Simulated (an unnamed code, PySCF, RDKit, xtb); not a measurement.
**Which structure has the formula BClO?**

Given the formula BClO and nothing else, which arrangement of the atoms is the most stable in the gas at 298.15 K, and what are its properties?

The funnel: GFN2-xTB relaxations, single points with a density functional, relaxations at r2SCAN-D4/def2-TZVP, harmonic vibrations, and a last energy at a higher level. All values are calculated.

3 further runs of the same task are left out: 3 set aside as unsound or not needed.

## 1. Candidates

A program enumerates the bonding patterns with one Lewis structure each (two rings at most, one unusual centre or charged pair), with their diastereomers. O–O, O–halogen and N–halogen bonds and N–N–N chains are not drawn. That gives 1 candidate.

| label | SMILES | spin |
| --- | --- | --- |
| c488 | O=BCl | singlet |

Candidates are built by distance geometry, with a force field where one applies, in up to four conformers (letters a to d). 2 starts with atoms placed at random are added, to find patterns that the rules miss.

## 2. Search with GFN2-xTB

All 3 starts are relaxed the same way. One of them, c488a (enumerated, embedded by distance geometry and UFF), in full:

The input, start.xyz:

```xyz
3
c488a
B      1.252674     2.124830     3.115838
Cl     0.355846     0.552255     3.130984
O      2.642057     2.326170     3.392176
```

Command:

```bash
$ xtb start.xyz --gfn 2 --opt
```

The log of the run (excerpt; [...] marks lines left out):

```text
* xtb version 6.7.1
[...]
          :  # basis functions                  18          :
[...]
          :  # electrons                        16          :
[...]
          :  Hamiltonian                  GFN2-xTB          :
[...]
          :  net charge                          0          :
          :  unpaired electrons                  0          :
[...]
   *** convergence criteria satisfied after 15 iterations ***
[...]
   *** GEOMETRY OPTIMIZATION CONVERGED AFTER 9 ITERATIONS ***
[...]
   *** convergence criteria satisfied after 3 iterations ***
[...]
         ::                     SUMMARY                     ::
         :::::::::::::::::::::::::::::::::::::::::::::::::::::
         :: total energy              -9.931473311777 Eh    ::
         :: gradient norm              0.000622063333 Eh/a0 ::
         :: HOMO-LUMO gap              7.569795061240 eV    ::
         ::.................................................::
         :: SCC energy                -9.998340347440 Eh    ::
         :: -> isotropic ES            0.053723998842 Eh    ::
         :: -> anisotropic ES          0.001322533299 Eh    ::
         :: -> anisotropic XC         -0.002097595961 Eh    ::
         :: -> dispersion             -0.001113039605 Eh    ::
         :: repulsion energy           0.066867035662 Eh    ::
         :: add. restraining           0.000000000000 Eh    ::
         :: total charge              -0.000000000000 e     ::
         :::::::::::::::::::::::::::::::::::::::::::::::::::::
[...]
         8        2.0000           -0.4693175             -12.7708 (HOMO)
         9                         -0.1911326              -5.2010 (LUMO)
[...]
     #   Z          covCN         q      C6AA      α(0)
     1   5 B        1.614     0.470    32.037    11.928
     2  17 Cl       0.825    -0.125   102.969    15.523
     3   8 O        0.789    -0.345    20.640     6.089
[...]
     #   Z sym  total        # sym  WBO       # sym  WBO       # sym  WBO
 ---------------------------------------------------------------------------
     1   5 B    3.423 --     3 O    2.215     2 Cl   1.208
     2  17 Cl   1.350 --     1 B    1.208     3 O    0.142
     3   8 O    2.357 --     1 B    2.215     2 Cl   0.142
 ---------------------------------------------------------------------------
[...]
molecular dipole:
                 x           y           z       tot (Debye)
 q only:       -0.301      -0.247      -0.033
   full:       -0.517      -0.424      -0.056       1.706
molecular quadrupole (traceless):
[...]
          | TOTAL ENERGY               -9.931473311777 Eh   |
          | GRADIENT NORM               0.000622063333 Eh/α |
          | HOMO-LUMO GAP               7.569795061240 eV   |
           -------------------------------------------------
[...]
```

## 3. The minima found

3 of the 3 relaxations converged; 1 ended on a minimum already found. 2 distinct structures remain:

| label | start | SMILES after | spin | energy (kcal/mol) | note |
| --- | --- | --- | --- | --- | --- |
| c456 | random and drawn | O=BCl | singlet | 0.0 |  |
| c661 | random | [B][O].[Cl] ‡ | singlet | 98.7 | loosely bound |

‡ marks the bonded skeleton alone, with all bonds drawn single: no Lewis structure was assigned that passes a check against the bond lengths.

## 4. Single points on the low minima

A choice of the minima (the low ones first, few conformers of a pattern, up to a cap) and the lowest that fell apart get a single point at r2SCAN-D4/def2-SVP on the tight-binding geometry, and one at HF/STO-3G for comparison. The lowest singlets are also tried as triplets at the same geometry (label ending in t). The first, c456:

The input, input.yaml:

```yaml
crystal:
  periodic: [false, false, false]
  atoms:
    - symbol: B
      position_ang: [0.356564, 0.204115, -0.000333]
    - symbol: Cl
      position_ang: [-0.057879, -1.045111, 0.974295]
    - symbol: O
      position_ang: [0.658864, 1.114376, -0.709872]
basis:
  gaussian: {orbitals: def2-SVP}
scf: {lower_state_search: "off"}
hamiltonian: {xc: r2scan, dispersion: d4}
```

Command:

```bash
$ dft run input.yaml --threads 1 --pin off --max-ram 2610MiB --events-out events.jsonl --progress --plain --runs-dir runs
```

The log of the run (excerpt; [...] marks lines left out):

```text
Warning: RAYON_NUM_THREADS=1 ignored (pool sized by the plan → 1); use --threads N
Functional definition: r2SCAN
  name "r2SCAN"
[...]
492 factors; their error is unknown
[...]
mean field -15239.68277932 eV, -560.0480123121 hartree, gradient 2.0e-6 eV, S^2 0.000000; 0 other end points of the search recorded, 0 dependent functions left out
reference -15239.68278549 eV, -560.0480125386 hartree; 15, 15 occupied and 31, 31 virtual orbitals, 492 factors
Total energy: -15239.69297474 eV, -560.0483869869 hartree
Checks for a lower state left out: stability, starts, cluster_reference, orbital_swaps, neighbouring_geometries, increment
```

Run time: 0.4 s. Hardware: 1 thread of Intel Xeon 6975P-C (Granite Rapids), shared host.

Relative energies in kcal/mol, each column from its lowest structure that stays in one piece:

| label | SMILES | spin | GFN2-xTB | HF/STO-3G | r2SCAN-D4/def2-SVP |
| --- | --- | --- | --- | --- | --- |
| c456 | O=BCl | singlet | 0.0 | 0.0 | 0.0 |
| c661t | [B][O].[Cl] ‡ | triplet | – | – | 136.6 |
| c661 | [B][O].[Cl] ‡ | singlet | 98.7 | 167.2 | 139.2 |
| c456t | O=BCl | triplet | – | – | 172.6 |

‡ marks the bonded skeleton alone, with all bonds drawn single: no Lewis structure was assigned that passes a check against the bond lengths.

## 5. Refinement at r2SCAN-D4/def2-TZVP

3 candidates are relaxed at r2SCAN-D4/def2-TZVP (chosen among the lowest in one piece, with other spins of them). The first, c456:

The input, input.yaml:

```yaml
basis:
  gaussian:
    orbitals: def2-TZVP
crystal:
  periodic: [false, false, false]
  atoms:
    - {symbol: B, position_ang: [0.356564, 0.204115, -0.000333]}
    - {symbol: Cl, position_ang: [-0.057879, -1.045111, 0.974295]}
    - {symbol: O, position_ang: [0.658864, 1.114376, -0.709872]}
hamiltonian:
  xc: r2scan
  dispersion: d4
scf:
  lower_state_search: off
relax:
  f_tol: 0.003
```

Command:

```bash
$ dft run input.yaml --threads 1 --pin off --max-ram 2610MiB --events-out events.jsonl --progress --plain --runs-dir runs
```

The log of the run (excerpt; [...] marks lines left out):

```text
Warning: RAYON_NUM_THREADS=1 ignored (pool sized by the plan → 1); use --threads N
[...]
[... 2 set-up lines as earlier in the session ...]
[...]
576 factors; their error is unknown
[...]
mean field -15247.16207843 eV, -560.3228714846 hartree, gradient 2.3e-6 eV, S^2 0.000000; 0 other end points of the search recorded, 0 dependent functions left out
[...]
reference -15247.16208791 eV, -560.3228718330 hartree; 15, 15 occupied and 84, 84 virtual orbitals, 576 factors
relax step   1: F+E_penalty+E_count = -15247.17226769 eV  Δ(F+E_penalty+E_count) = +0.000e0 eV  max|allowed force component| = 1.177e0 eV/Å  Δτ_max = 0.0000 Å  (16 SCF iters, accepted)
[...]
relax step   4: F+E_penalty+E_count = -15247.21380789 eV  Δ(F+E_penalty+E_count) = -1.030e-4 eV  max|allowed force component| = 4.083e-3 eV/Å  Δτ_max = 0.0015 Å  (23 SCF iters, accepted)
[...]
relax step   5: F+E_penalty+E_count = -15247.21380816 eV  Δ(F+E_penalty+E_count) = -2.645e-7 eV  max|allowed force component| = 8.941e-4 eV/Å  Δτ_max = 0.0001 Å  (12 SCF iters, accepted)
Total energy: -15247.21381762 eV, -560.3247728647 hartree
Atom 0 at     0.358911     0.210823    -0.005321 Å, force     0.000289     0.000894    -0.000712 eV/Å
Atom 1 at    -0.066391    -1.070607     0.994078 Å, force    -0.000140    -0.000430     0.000341 eV/Å
Atom 2 at     0.665029     1.133163    -0.724667 Å, force    -0.000150    -0.000464     0.000371 eV/Å
Dipole moment:    -0.146019    -0.439958     0.343129 e Å
Checks for a lower state left out: stability, starts, cluster_reference, orbital_swaps, neighbouring_geometries, increment
```

Run time: 4.2 s. Hardware: 1 thread of Intel Xeon 6975P-C (Granite Rapids), shared host.

Energy change by step (eV): 0.0000, -0.0329, -0.0414, -0.0415, -0.0415.

After the run. Bond lengths: B1–Cl2 1.680 Å, B1–O3 1.209 Å. Angles: Cl2–B1–O3 180.0°.

## 6. The relaxed candidates

| label | spin | r2SCAN-D4/def2-SVP (kcal/mol) | r2SCAN-D4/def2-TZVP, relaxed (kcal/mol) | time | note |
| --- | --- | --- | --- | --- | --- |
| c661 | singlet | 139.2 | 0.0 | 31 s | same minimum as c456 |
| c456 | singlet | 0.0 | 0.0 | 4.2 s |  |
| c661t | triplet | 136.6 | 92.5 | 2.6 min | rearranged to O=BCl |

c661: Bond lengths: B1–Cl2 1.680 Å, B1–O3 1.209 Å. Angles: Cl2–B1–O3 180.0°.

c456: Bond lengths: B1–Cl2 1.680 Å, B1–O3 1.209 Å. Angles: Cl2–B1–O3 180.0°.

c661t: Bond lengths: B1–Cl2 1.771 Å, B1–O3 1.331 Å. Angles: Cl2–B1–O3 108.2°.

## 7. Are they minima? Harmonic frequencies

The lowest few in one piece go on as finalists. Harmonic vibrations at r2SCAN-D4/def2-TZVP test each finalist and give the zero-point energy and the thermal terms. The first, c456:

The input, input.yaml:

```yaml
crystal:
  periodic: [false, false, false]
  atoms:
    - {symbol: B, position_ang: [0.000000, 0.000000, -0.156908]}
    - {symbol: Cl, position_ang: [0.000000, 0.000000, 1.522897]}
    - {symbol: O, position_ang: [0.000000, 0.000000, -1.365989]}
basis:
  gaussian:
    orbitals: def2-TZVP
hamiltonian:
  xc: {name: r2SCAN}
  dispersion: d4
scf:
  lower_state_search: off
phonons: {}
```

Command:

```bash
$ dft run input.yaml --threads 1 --pin off --max-ram 2610MiB --events-out events.jsonl --progress --plain --runs-dir runs
```

The log of the run (excerpt; [...] marks lines left out):

```text
Warning: RAYON_NUM_THREADS=1 ignored (pool sized by the plan → 1); use --threads N
[... 2 set-up lines as earlier in the session ...]
[...]
576 factors; their error is unknown
[...]
mean field -15247.20364243 eV, -560.3243989333 hartree, gradient 1.1e-6 eV, S^2 0.000000; 0 other end points of the search recorded, 0 dependent functions left out
[...]
reference -15247.20365189 eV, -560.3243992810 hartree; 15, 15 occupied and 84, 84 virtual orbitals, 576 factors
[...]
576 factors; their error is unknown
mean field -15247.20362572 eV, -560.3243983194 hartree, gradient 1.8e-6 eV, S^2 0.000000; 0 other end points of the search recorded, 0 dependent functions left out
[...]
reference -15247.20363518 eV, -560.3243986671 hartree; 15, 15 occupied and 84, 84 virtual orbitals, 576 factors
[...]
576 factors; their error is unknown
[...]
reference -15247.20338168 eV, -560.3243893509 hartree; 15, 15 occupied and 84, 84 virtual orbitals, 576 factors
[...]
576 factors; their error is unknown
mean field -15247.20337424 eV, -560.3243890776 hartree, gradient 1.8e-6 eV, S^2 0.000000; 0 other end points of the search recorded, 0 dependent functions left out
[...]
reference -15247.20338370 eV, -560.3243894253 hartree; 15, 15 occupied and 84, 84 virtual orbitals, 576 factors
Total energy: -15247.21381762 eV, -560.3247728647 hartree
Atom 0 at     0.000000     0.000000    -0.156908 Å, force     0.000000    -0.000000    -0.001121 eV/Å
Atom 1 at     0.000000     0.000000     1.522897 Å, force    -0.000000     0.000000     0.000549 eV/Å
Atom 2 at     0.000000     0.000000    -1.365989 Å, force     0.000000    -0.000000     0.000573 eV/Å
Dipole moment:    -0.000000    -0.000000     0.576733 e Å
Vibrations: 415.21 415.21 695.11 2008.03 cm⁻¹, zero-point energy 0.219053 eV
Checks for a lower state left out: stability, starts, cluster_reference, orbital_swaps, neighbouring_geometries, increment
```

Wall time 14 s (1 thread of Intel Xeon 6975P-C (Granite Rapids), shared host).

## 8. Thermal terms of the finalists

At 298.15 K and 1 atm, ideal gas, rigid rotor and harmonic oscillator:

| label | SMILES | spin | point group | lowest mode (cm⁻¹) | zero-point (kcal/mol) | G − E (kcal/mol) |
| --- | --- | --- | --- | --- | --- | --- |
| c456 | O=BCl | singlet | C∞v | 415 | 5.1 | -9.3 |
| c661t | O=BCl | triplet | Cs | 318 | 3.3 | -13.1 |

## 9. The final energy

Each finalist gets a single point at CCSD(T)/def2-TZVPP.

c456, CCSD(T)/def2-TZVPP:

Changes to input.yaml since step 7:

```diff
@@ -8,8 +8,5 @@
   gaussian:
-    orbitals: def2-TZVP
-hamiltonian:
-  xc: {name: r2SCAN}
-  dispersion: d4
-scf:
-  lower_state_search: off
-phonons: {}
+    orbitals: def2-TZVPP
+correlation:
+  method: ccsd_t
+  frozen_orbitals: {B: 1, Cl: 5, O: 1}
```

Command:

```bash
$ dft run input.yaml --threads 1 --pin off --max-ram 2610MiB --events-out events.jsonl --progress --plain --runs-dir runs
```

The log of the run (excerpt; [...] marks lines left out):

```text
Warning: RAYON_NUM_THREADS=1 ignored (pool sized by the plan → 1); use --threads N
Functional definition: HF
  name "HF"
[...]
656 factors; integrals over basis functions are off by at most 1.3e-3 eV
[...]
mean field -15216.08761502 eV, -559.1809060174 hartree, gradient 3.3e-6 eV, S^2 0.000000; 0 other end points of the search recorded, 0 dependent functions left out
7 core orbitals not correlated: weight in the atoms' cores, before any rotation towards them, 1.000 or more for the frozen orbitals, at most 0.000 for the correlated occupied ones
reference -15216.08761502 eV, -559.1809060174 hartree; 8, 8 occupied and 89, 89 virtual orbitals, 656 factors
second order -13.85084168 eV of doubles, -0.00000000 eV of singles
cycle   1  -13.73404577 eV  change    1.2e-1 eV  update   1.0e-1
[...]
cycle   9  -14.18598275 eV  change   -1.3e-5 eV  update   1.0e-5
perturbative correction -0.65255464 eV, -0.0239809407 hartree
Total energy: -15230.92615240 eV, -559.7262122083 hartree
```

Run time: 1.9 s. Hardware: 1 thread of Intel Xeon 6975P-C (Granite Rapids), shared host.

## 10. c661t at CCSD(T)/def2-TZVPP

The input, input.yaml:

```yaml
crystal:
  periodic: [false, false, false]
  atoms:
    - {symbol: B, position_ang: [-0.680840, 0.253829, 0.090210]}
    - {symbol: Cl, position_ang: [0.799777, -0.669330, 0.390865]}
    - {symbol: O, position_ang: [-0.523777, 0.936271, -1.041454]}
basis:
  gaussian:
    orbitals: def2-TZVPP
correlation:
  method: ccsd_t
  frozen_orbitals: {B: 1, Cl: 5, O: 1}
scf:
  omitted_lower_state_checks: [cluster_reference]
magnetization:
  spin_polarized: true
  initial_magnetization: 2
```

Command:

```bash
$ dft run input.yaml --threads 1 --pin off --max-ram 2610MiB --events-out events.jsonl --progress --plain --runs-dir runs
```

The log of the run (excerpt; [...] marks lines left out):

```text
Warning: RAYON_NUM_THREADS=1 ignored (pool sized by the plan → 1); use --threads N
[... 2 set-up lines as earlier in the session ...]
[...]
656 factors; integrals over basis functions are off by at most 1.5e-3 eV
[...]
mean field -15213.01477661 eV, -559.0679812886 hartree, gradient 2.5e-6 eV, S^2 2.009866; 5 other end points of the search recorded, 0 dependent functions left out
7 core orbitals not correlated: weight in the atoms' cores, before any rotation towards them, 1.000 or more for the frozen orbitals, at most 0.000 for the correlated occupied ones
reference -15213.01477661 eV, -559.0679812886 hartree; 9, 7 occupied and 88, 90 virtual orbitals, 656 factors
second order -11.94204192 eV of doubles, -0.00000000 eV of singles
cycle   1  -12.43278295 eV  change   -4.9e-1 eV  update   8.7e-2
[...]
cycle  16  -12.87492018 eV  change   -2.7e-6 eV  update   6.8e-6
perturbative correction -0.56066717 eV, -0.0206041384 hartree
Total energy: -15226.45036396 eV, -559.5617300167 hartree
Checks for a lower state left out: cluster_reference
```

Run time: 8.4 s. Hardware: 1 thread of Intel Xeon 6975P-C (Granite Rapids), shared host; peak memory 0.56 GiB.

## 11. Free energies and the winner

Energies in kcal/mol from c456; G adds the thermal terms to the CCSD(T)/def2-TZVPP energy.

| label | SMILES | spin | r2SCAN-D4/def2-TZVP | HF/def2-TZVPP | MP2/def2-TZVPP | CCSD(T)/def2-TZVPP | G | share at equilibrium | T1 |
| --- | --- | --- | --- | --- | --- | --- | --- | --- | --- |
| c456 | O=BCl | singlet | 0.0 | 0.0 | 0.0 | 0.0 | 0.0 | 100.0 % | 0.016 |
| c661t | O=BCl | triplet | 92.5 | 70.9 | 114.9 | 103.2 | 99.4 | < 0.1 % | 0.033 |

Lowest found: c456, `O=BCl`, a singlet of point group C∞v. Bond lengths: B1–Cl2 1.680 Å, B1–O3 1.209 Å. Angles: Cl2–B1–O3 180.0°.

```xyz
3

B     0.0000    0.0000   -0.1569
Cl    0.0000    0.0000    1.5229
O     0.0000    0.0000   -1.3660
```

## 12. Density, orbitals and dipole (PBE0/def2-TZVPD)

The input, input.yaml:

```yaml
crystal:
  periodic: [false, false, false]
  atoms:
    - {symbol: B, position_ang: [0.000000, 0.000000, -0.156908]}
    - {symbol: Cl, position_ang: [0.000000, 0.000000, 1.522897]}
    - {symbol: O, position_ang: [0.000000, 0.000000, -1.365989]}
basis:
  gaussian:
    orbitals: def2-TZVPD
hamiltonian:
  xc: {name: PBE0}
output: {forces: true, orbitals: {seedname: orbitals}}
```

Command:

```bash
$ dft run input.yaml --threads 1 --pin off --max-ram 2610MiB --events-out events.jsonl --progress --plain --runs-dir runs
```

The log of the run (excerpt; [...] marks lines left out):

```text
Warning: RAYON_NUM_THREADS=1 ignored (pool sized by the plan → 1); use --threads N
Functional definition: PBE0
  name "PBE0"
[...]
657 factors; their error is unknown
[...]
mean field -15242.19252598 eV, -560.1402438008 hartree, gradient 2.4e-6 eV, S^2 0.000000; 0 other end points of the search recorded, 0 dependent functions left out
[...]
reference -15242.19256828 eV, -560.1402453549 hartree; 15, 15 occupied and 108, 108 virtual orbitals, 657 factors
Total energy: -15242.19256828 eV, -560.1402453549 hartree
Atom 0 at     0.000000     0.000000    -0.156908 Å, force     0.000000     0.000000    -0.468437 eV/Å
Atom 1 at     0.000000     0.000000     1.522897 Å, force    -0.000000    -0.000000     0.017367 eV/Å
Atom 2 at     0.000000     0.000000    -1.365989 Å, force    -0.000000    -0.000000     0.451070 eV/Å
Dipole moment:    -0.000000     0.000000     0.586292 e Å
```

It took 1.2 s on 1 thread of Intel Xeon 6975P-C (Granite Rapids), shared host.

## 13. Frequencies after a tight-binding relaxation (GFN2-xTB)

The input, start.xyz:

```xyz
3
c456
B      0.000000     0.000000    -0.156908
Cl     0.000000     0.000000     1.522897
O      0.000000     0.000000    -1.365989
```

Command:

```bash
$ xtb start.xyz --gfn 2 --ohess tight
```

The log of the run (excerpt; [...] marks lines left out):

```text
* xtb version 6.7.1
[...]
          :  # basis functions                  18          :
[...]
          :  # electrons                        16          :
[...]
          :  Hamiltonian                  GFN2-xTB          :
[...]
          :  net charge                          0          :
          :  unpaired electrons                  0          :
[...]
   *** convergence criteria satisfied after 13 iterations ***
[...]
   *** GEOMETRY OPTIMIZATION CONVERGED AFTER 6 ITERATIONS ***
[...]
   *** convergence criteria satisfied after 3 iterations ***
[...]
         ::                     SUMMARY                     ::
         :::::::::::::::::::::::::::::::::::::::::::::::::::::
         :: total energy              -9.931473497420 Eh    ::
         :: gradient norm              0.000028256950 Eh/a0 ::
         :: HOMO-LUMO gap              7.572548318464 eV    ::
         ::.................................................::
         :: SCC energy                -9.998462168335 Eh    ::
         :: -> isotropic ES            0.053723452735 Eh    ::
         :: -> anisotropic ES          0.001320803790 Eh    ::
         :: -> anisotropic XC         -0.002098382251 Eh    ::
         :: -> dispersion             -0.001113060314 Eh    ::
         :: repulsion energy           0.066988670915 Eh    ::
         :: add. restraining           0.000000000000 Eh    ::
         :: total charge              -0.000000000000 e     ::
         :::::::::::::::::::::::::::::::::::::::::::::::::::::
[...]
         8        2.0000           -0.4693115             -12.7706 (HOMO)
         9                         -0.1910255              -5.1981 (LUMO)
[...]
     #   Z          covCN         q      C6AA      α(0)
     1   5 B        1.614     0.470    32.036    11.928
     2  17 Cl       0.825    -0.125   102.970    15.523
     3   8 O        0.789    -0.345    20.639     6.089
[...]
molecular dipole:
                 x           y           z       tot (Debye)
 q only:        0.000       0.000       0.390
   full:        0.000       0.000       0.671       1.705
molecular quadrupole (traceless):
[...]
          | TOTAL ENERGY               -9.931473497428 Eh   |
          | TOTAL ENTHALPY             -9.919506215796 Eh   |
          | TOTAL FREE ENERGY          -9.946527587126 Eh   |
          | GRADIENT NORM               0.000027330138 Eh/α |
[...]
```

(Continued in part 2 of 2.)
